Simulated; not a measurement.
# C2H3NO: rigid scan of one bond length from a Python script

How does the energy of C2H3NO change as one bond is stretched? Wanted for C2H3NO: a rigid scan of one bond length.

All numbers are computed with the Python package of the program. Level of theory: Hartree-Fock/6-31G*.

### 1 Starting point

Bond lengths: N1–C2 1.199 Å, C2–C3 1.357 Å, C2–O4 1.309 Å, C3–O4 1.479 Å, N1–H5 1.054 Å, C3–H6 1.104 Å, C3–H7 1.114 Å. Angles: N1–C2–C3 148.5°, N1–C2–O4 144.1°, C3–C2–O4 67.4°, C2–N1–H5 113.0°, C2–C3–O4 54.8°, C2–C3–H6 120.9°, C2–C3–H7 122.2°, O4–C3–H6 116.0°, O4–C3–H7 114.7°, H6–C3–H7 113.9°, C2–O4–C3 57.9°.

No structure file is read: the coordinates are typed or built in the script.

### 2 The code

run_scan.py

```python
"""Stretching a bond of C2H3NO, the rest held rigid."""

import dft as az
import matplotlib.pyplot as plt
import numpy as np

geometry_ang = [
    ("N", [-1.4104, 0.2931, -0.7429]),
    ("C", [-0.5384, -0.2048, -0.0878]),
    ("C", [0.7398, -0.1546, 0.3659]),
    ("O", [-0.2166, -1.2524, 0.6282]),
    ("H", [-1.1293, 1.2148, -1.1707]),
    ("H", [1.0088, 0.4715, 1.2348]),
    ("H", [1.6073, -0.4356, -0.2732]),
]
geometry = az.Crystal.molecule()
for symbol, xyz in geometry_ang:
    geometry = geometry.atom(symbol, xyz)

symbols = [site.symbol for site in geometry.cartesian_sites]
start = np.array([site.position_ang for site in geometry.cartesian_sites])
axis = (start[5] - start[2]) / np.linalg.norm(start[5] - start[2])
moving = [5]
lengths, energies = [0.972, 1.016, 1.06, 1.104, 1.148, 1.193, 1.237, 1.303], []
for length in lengths:
    xyz = start.copy()
    xyz[moving] += (length - np.linalg.norm(start[5] - start[2])) * axis
    point = az.Crystal.molecule()
    for symbol, place in zip(symbols, xyz):
        point = point.atom(symbol, place.tolist())
    base = (
        point.calculation()
        .basis(gaussian="6-31G*")
        .functional("HF")
    )
    r = base.run(threads=1).report
    energies.append(r["free_energy_ev"])
    print(f"r = {length:6.3f} A  E = {energies[-1]:.5f} eV  <S^2> = {abs(r['mean_field']['state']['spin_squared']):.3f}")

# quartic fit about the minimum
fit = np.polynomial.Polynomial.fit(lengths, np.array(energies) - min(energies), 4).convert()
roots = [r.real for r in fit.deriv().roots() if abs(r.imag) < 1e-9 and fit.deriv(2)(r.real) > 0]
r_e = min(roots, key=lambda r: abs(r - lengths[int(np.argmin(energies))]))
print(f"minimum of the fit at {r_e:.4f} A, force constant {fit.deriv(2)(r_e):.2f} eV/A^2")
plt.figure(figsize=(4.5, 3))
plt.plot(lengths, np.array(energies) - min(energies), "o-")
plt.xlabel("bond length (A)")
plt.ylabel("E - E(min) (eV)")
plt.tight_layout()
plt.savefig("scan.png", dpi=100)
```

### 3 The input behind the calls

The engine receives this input (first run):

```yaml
crystal:
  periodic: [false, false, false]
  atoms:
    - { symbol: "N", position_ang: [-1.4104, 0.2931, -0.7429] }
    - { symbol: C, position_ang: [-0.5384, -0.2048, -0.0878] }
    - { symbol: C, position_ang: [0.7398, -0.1546, 0.3659] }
    - { symbol: O, position_ang: [-0.2166, -1.2524, 0.6282] }
    - { symbol: H, position_ang: [-1.1293, 1.2148, -1.1707] }
    - { symbol: H, position_ang: [0.9765851471769945, 0.3965196306599119, 1.1307424326471769] }
    - { symbol: H, position_ang: [1.6073, -0.4356, -0.2732] }
basis:
  gaussian:
    orbitals: "6-31G*"
hamiltonian:
  xc: hf
```

### 4 Launch

Run with:

```bash
$ python run_scan.py
```

Log:

```text
r =  0.972 A  E = -5624.26612 eV  <S^2> = 0.000
r =  1.016 A  E = -5624.44477 eV  <S^2> = 0.000
r =  1.060 A  E = -5624.51812 eV  <S^2> = 0.000
r =  1.104 A  E = -5624.50916 eV  <S^2> = 0.000
r =  1.148 A  E = -5624.43619 eV  <S^2> = 0.000
r =  1.193 A  E = -5624.31057 eV  <S^2> = 0.000
r =  1.237 A  E = -5624.14974 eV  <S^2> = 0.000
r =  1.303 A  E = -5623.85801 eV  <S^2> = 0.000
minimum of the fit at 1.0762 A, force constant 38.91 eV/A^2
```

Run time: 4.5 s. Hardware: 1 thread of Arm Neoverse V1, shared host; peak memory 0.2 GiB.

### 5 Inputs of later runs

The engine's inputs for some of the other runs:

Run 4, against run 1:

```diff
@@ -9 +9 @@
-    - { symbol: H, position_ang: [0.9765851471769945, 0.3965196306599119, 1.1307424326471769] }
+    - { symbol: H, position_ang: [1.0087411548183147, 0.47136303729273954, 1.2346099235004973] }
```

Run 7, against run 1:

```diff
@@ -9 +9 @@
-    - { symbol: H, position_ang: [0.9765851471769945, 0.3965196306599119, 1.1307424326471769] }
+    - { symbol: H, position_ang: [1.04114076857813, 0.5467734394303613, 1.3392642892845246] }
```

Run 8, against run 1:

```diff
@@ -9 +9 @@
-    - { symbol: H, position_ang: [0.9765851471769945, 0.3965196306599119, 1.1307424326471769] }
+    - { symbol: H, position_ang: [1.05721877239879, 0.5841951427467749, 1.3911980347111845] }
```

### 6 The engine's runs

The 8 runs, in the order started:

| run | distance (Å) | energy from run 3 (eV) | SCF cycles | CPU time (s) |
| --- | --- | --- | --- | --- |
| 1 | 0.97 | 0.2520 | 12 | 0.39 |
| 2 | 1.02 | 0.0733 | 12 | 0.38 |
| 3 | 1.06 | 0.0000 | 12 | 0.38 |
| 4 | 1.10 | 0.0090 | 12 | 0.39 |
| 5 | 1.15 | 0.0819 | 12 | 0.39 |
| 6 | 1.19 | 0.2076 | 12 | 0.39 |
| 7 | 1.24 | 0.3684 | 12 | 0.39 |
| 8 | 1.30 | 0.6601 | 12 | 0.39 |

### 7 Results

```
                        quantity     value
bond length at the fit's minimum  1.0762 Å
                   runs compared         8
                 range of energy  0.660 eV
      lowest point, distance (Å)      1.06
```

In words: The lowest point, at 1.06, lies inside the range. The ends stand 0.252 and 0.66 eV above it. The distance scanned is the script's pair 2, 5. Notes:
- The rest of the molecule is held rigid at a force-field or estimated start geometry, and the basis set is modest; single-reference methods fail as a bond breaks.
- The orbitals are restricted, so S² is zero by construction.
